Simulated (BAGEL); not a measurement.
# HF/6-31G(d) (density fitting with qzvpp-jkfit, spherical functions) run of SClO2F (sulfuryl chloride fluoride)

What is the vertical singlet–triplet gap of SClO2F (sulfuryl chloride fluoride) at HF/6-31G* (density fitting with qzvpp-jkfit, spherical functions)? 

Program for the calculation: BAGEL 1.2.2.

2 further runs of the same task are left out: 1 that didn't finish, 1 set aside as unsound or not needed.

## (1) The system as given

SClO2F: 5 atoms, total charge 0, spin state singlet. SMILES: `O=S(=O)(F)Cl`. The shape is that of a GFN2-xTB optimisation.

Bond lengths: O1–S2 1.409 Å, S2–O3 1.410 Å, S2–F4 1.624 Å, S2–Cl5 2.019 Å. Angles: O1–S2–O3 122.9°, O1–S2–F4 106.9°, O1–S2–Cl5 109.9°, O3–S2–F4 106.9°, O3–S2–Cl5 109.8°, F4–S2–Cl5 97.1°.

## (2) The energy at HF/6-31G(d) (density fitting with qzvpp-jkfit, spherical functions)

input.json

```json
{ "bagel": [

{
  "title": "molecule",
  "basis": "6-31gs.json",
  "df_basis": "qzvpp-jkfit",
  "angstrom": "true",
  "geometry": [
    { "atom": "O", "xyz": [   -0.106320,   -0.174430,    1.511240 ] },
    { "atom": "S", "xyz": [    0.117000,   -0.138330,    0.120060 ] },
    { "atom": "O", "xyz": [    1.169750,   -0.836360,   -0.505500 ] },
    { "atom": "F", "xyz": [   -1.260200,   -0.622100,   -0.592560 ] },
    { "atom": "Cl", "xyz": [    0.079760,    1.771230,   -0.533250 ] }
  ]
},
{
  "title": "hf"
},
{
  "title": "print",
  "file": "orbitals.molden",
  "orbitals": "true"
}

]}
```

The basis set 6-31G* is read from a file made from the Basis Set Exchange's data (not shown).

Launch:

```
BAGEL_NUM_THREADS=1 BAGEL input.json > input.out
```

Log:

```text
* using 1 threads per process

  ===============================================================
  ===============================================================

  *** Geometry ***

  { "atom" : "O", "xyz" : [     -0.200916,     -0.329625,      2.855830 ] },
  { "atom" : "S", "xyz" : [      0.221098,     -0.261406,      0.226881 ] },
  { "atom" : "O", "xyz" : [      2.210507,     -1.580491,     -0.955257 ] },
  { "atom" : "F", "xyz" : [     -2.381433,     -1.175599,     -1.119776 ] },
  { "atom" : "Cl", "xyz" : [      0.150725,      3.347140,     -1.007696 ] },

  Number of auxiliary basis functions:      487

  Since a DF basis is specified, we compute 2- and 3-index integrals:
    o Being stored without compression. Storage requirement is 0.024 GB

  Number of basis functions:       78
  Number of electrons      :       58

    * METHOD: MOLECULE                             0.24

  *** RHF ***

  === Nuclear Repulsion ===
   339.6406195015

      * DIIS with orbital gradients will be used.

  === RHF iteration (6-31gs.json) ===
      0      -1105.65204339          0.02998669           0.07
      1      -1105.81614374          0.02343400           0.07
      2      -1106.03815384          0.00128261           0.07
      3      -1106.03933330          0.00060095           0.07
      4      -1106.03957909          0.00013101           0.07
      5      -1106.03959829          0.00003514           0.07
      6      -1106.03960035          0.00001253           0.07
      7      -1106.03960060          0.00000311           0.07
      8      -1106.03960061          0.00000117           0.07
      9      -1106.03960061          0.00000046           0.07
     10      -1106.03960061          0.00000018           0.07
     11      -1106.03960061          0.00000006           0.07
     12      -1106.03960061          0.00000001           0.07
     13      -1106.03960061          0.00000001           0.07
    * SCF iteration converged.

    * Permanent dipole moment:
           (    0.162575,    -0.633837,     0.309807) a.u.

    * METHOD: HF                                   1.13

    * METHOD: PRINT                                0.02

  ===============================================================
```

It took 1.5 s on 1 thread of Arm Neoverse V1, shared host; peak memory 0.11 GiB.

## (3) The triplet, same level

input.json

```json
{ "bagel": [

{
  "title": "molecule",
  "basis": "6-31gs.json",
  "df_basis": "qzvpp-jkfit",
  "angstrom": true,
  "geometry": [
    { "atom": "O", "xyz": [      -0.106320,      -0.174430,       1.511240 ] },
    { "atom": "S", "xyz": [       0.117000,      -0.138330,       0.120060 ] },
    { "atom": "O", "xyz": [       1.169750,      -0.836360,      -0.505500 ] },
    { "atom": "F", "xyz": [      -1.260200,      -0.622100,      -0.592560 ] },
    { "atom": "Cl", "xyz": [       0.079760,       1.771230,      -0.533250 ] }
  ]
},

{
  "title": "uhf",
  "nopen": 2
},

{
  "title": "print",
  "file": "orbitals.molden",
  "orbitals": true
}

]}
```

The basis set 6-31G* is read from a file made from the Basis Set Exchange's data (not shown).

Launch:

```
BAGEL_NUM_THREADS=1 BAGEL input.json > input.out
```

Log:

```text
* using 1 threads per process

  ===============================================================
  ===============================================================

  *** Geometry ***

  { "atom" : "O", "xyz" : [     -0.200916,     -0.329625,      2.855830 ] },
  { "atom" : "S", "xyz" : [      0.221098,     -0.261406,      0.226881 ] },
  { "atom" : "O", "xyz" : [      2.210507,     -1.580491,     -0.955257 ] },
  { "atom" : "F", "xyz" : [     -2.381433,     -1.175599,     -1.119776 ] },
  { "atom" : "Cl", "xyz" : [      0.150725,      3.347140,     -1.007696 ] },

  Number of auxiliary basis functions:      487

  Since a DF basis is specified, we compute 2- and 3-index integrals:
    o Being stored without compression. Storage requirement is 0.024 GB

  Number of basis functions:       78
  Number of electrons      :       58

    * METHOD: MOLECULE                             0.24

  *** Open-shell HF ***

  === Nuclear Repulsion ===
   339.6406195015

      * DIIS with orbital gradients will be used.

  === UHF iteration (6-31gs.json) ===
      0      -1105.43359742          0.05405624           0.14
      1      -1105.59809921          0.04438922           0.14
      2      -1105.70789622          0.03364391           0.14
      3      -1105.84045730          0.00179261           0.14
      4      -1105.84347848          0.00122626           0.14
      5      -1105.84480099          0.00054227           0.14
      6      -1105.84534132          0.00023724           0.15
      7      -1105.84544103          0.00008118           0.14
      8      -1105.84545989          0.00003220           0.14
      9      -1105.84546441          0.00001840           0.14
     10      -1105.84546562          0.00001057           0.14
     11      -1105.84546610          0.00000499           0.14
     12      -1105.84546616          0.00000191           0.14
     13      -1105.84546617          0.00000123           0.14
     14      -1105.84546617          0.00000067           0.15
     15      -1105.84546617          0.00000044           0.14
     16      -1105.84546617          0.00000033           0.15
     17      -1105.84546617          0.00000025           0.14
     18      -1105.84546617          0.00000019           0.15
     19      -1105.84546617          0.00000012           0.14
     20      -1105.84546617          0.00000008           0.14
     21      -1105.84546617          0.00000006           0.14
     22      -1105.84546617          0.00000005           0.14
     23      -1105.84546617          0.00000004           0.14
     24      -1105.84546617          0.00000004           0.14
     25      -1105.84546617          0.00000004           0.15
     26      -1105.84546617          0.00000004           0.14
     27      -1105.84546617          0.00000003           0.15
     28      -1105.84546617          0.00000003           0.14
     29      -1105.84546617          0.00000002           0.15
     30      -1105.84546617          0.00000002           0.15
     31      -1105.84546617          0.00000001           0.14
     32      -1105.84546617          0.00000001           0.14
    * SCF iteration converged.

    * S^2 (UHF) is 2.0167

    * Permanent dipole moment:
           (    0.094421,    -1.473690,     0.544267) a.u.

    * METHOD: UHF                                  4.89

    * METHOD: PRINT                                0.02

  ===============================================================
```

Run time: 5.4 s. Hardware: 1 thread of Arm Neoverse V1, shared host; peak memory 0.11 GiB.

## (4) What came out

Level: HF/6-31G* (density fitting with qzvpp-jkfit, spherical functions).

| quantity | value |
| --- | --- |
| singlet: total energy | -1106.03960 Eh |
| singlet: dipole moment | 1.84 D |
| singlet: HOMO energy | -14.13 eV |
| singlet: LUMO energy | 1.55 eV |
| singlet: HOMO–LUMO gap | 15.68 eV |
| triplet: total energy | -1105.84547 Eh |
| triplet: dipole moment | 4.00 D |
| triplet: ⟨S²⟩ | 2.017 |
| vertical energy of the triplet above the singlet | 5.283 eV |

**Reading.** At this shape the triplet lies 5.28 eV (510 kJ/mol) above the singlet.
